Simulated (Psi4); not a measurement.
Complex: CH4O (SMILES CO) (first 6 atoms) with CH5N (SMILES CN); geometry from B3LYP-D3(BJ)/def2-TZVP, rigid monomers moved along the line of their centres of mass till H6···N8 is 2.17 Å.
(charge 0, multiplicity 1):
```xyz
13

C      0.73666     0.27661     0.26200
O      0.50166    -0.91356     0.98112
H     -0.19379     0.76658    -0.05503
H      1.30309     0.02065    -0.63455
H      1.32656     1.00479     0.83584
H      0.00762    -0.68724     1.79613
C      0.49131     0.07256     4.56544
N     -0.72112    -0.20556     3.78720
H      0.99769     0.93813     4.13790
H      1.16965    -0.77606     4.48013
H      0.30998     0.26893     5.62800
H     -1.36254     0.57789     3.81952
H     -1.21410    -1.00894     4.15917
```

All values below come from SAPT0/jun-cc-pV(D+d)Z (Psi4).

### Question
Which attractive term is largest, and how does the interaction split up?

### Answer
electrostatics -8.80, exchange 6.06, induction -2.29, dispersion -1.82, total -6.84 kcal/mol; the largest attraction is electrostatics.
